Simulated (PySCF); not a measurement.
HOMO–LUMO gap of the Kohn–Sham levels of molecules with a metal or metalloid centre, at PBE and at PBE0.

Values in eV, from PySCF. Where two bases are given, the first is that of PBE. PBE0 is a level with its own limits.

```csv
system,basis,PBE,PBE0,PBE − PBE0
Al(OMe)(SH)2 singlet,def2-TZVP,5.10,7.15,-2.06
Si(GeH3)2(OH)2 singlet,def2-TZVP,5.01,6.90,-1.89
C[SiH](C)O[Si](C)(C)O singlet,def2-SVP,6.85,9.13,-2.29
"1,3,5-trisilacyclohexane singlet",def2-SVP,6.87,8.93,-2.06
Se(Cl)(I) singlet,def2-TZVP,1.69,3.65,-1.95
Bi(F)3 singlet,def2-TZVP,6.01,8.27,-2.26
Ir(Cp)(C2H4)2 singlet,def2-SVP,3.96,5.94,-1.98
Si(F)4 singlet,def2-TZVP,9.71,12.97,-3.26
In(GeH3)2(OMe) singlet,def2-TZVP,3.30,5.14,-1.84
Ge(OH)(NH2) singlet,def2-TZVP,4.43,6.30,-1.87
Ge(NH2)(SiH3) singlet,def2-TZVP,2.45,4.18,-1.74
Al(OH)(NH2)2 singlet,def2-TZVP,4.66,6.92,-2.26
Ga(SMe)3 singlet,def2-TZVP,3.77,5.83,-2.07
B(Br)(Et)2 singlet,def2-TZVP,4.65,6.89,-2.24
Al(Me)(SiH3)2 singlet,def2-TZVP,3.25,4.99,-1.74
In2(mu-F)2(F)4 singlet,def2-TZVP,4.63,7.59,-2.96
Be(Me)2 singlet,def2-TZVP,6.23,8.14,-1.91
Ge(F)3(I) singlet,def2-TZVP,4.37,6.53,-2.16
B(H)(Br)2 singlet,def2-TZVP,4.33,6.50,-2.17
Ga(F)2(OH) singlet,def2-TZVP,5.43,8.19,-2.75
Sn(H)(Vi)(NH2)2 singlet,def2-TZVP,4.12,6.46,-2.34
[OH][Al]([OH])[SiH2][Si](F)(F)F singlet,def2-TZVP,5.39,7.30,-1.90
In(Cl)2(OH) singlet,def2-TZVP,4.01,6.49,-2.48
Al(Cl)(Me)(Ph) singlet,def2-SVP,4.41,6.19,-1.78
```

The mean difference from PBE0 is -2.16 eV (median -2.06) and the mean absolute one 2.16 eV (median 2.06); PBE lies above in 0 and below in 24 of 24 cases. It is closest for Ge(NH2)(SiH3) singlet (-1.74), Al(Me)(SiH3)2 singlet (-1.74), Al(Cl)(Me)(Ph) singlet (-1.78) and furthest off for Si(F)4 singlet (-3.26), In2(mu-F)2(F)4 singlet (-2.96), Ga(F)2(OH) singlet (-2.75).
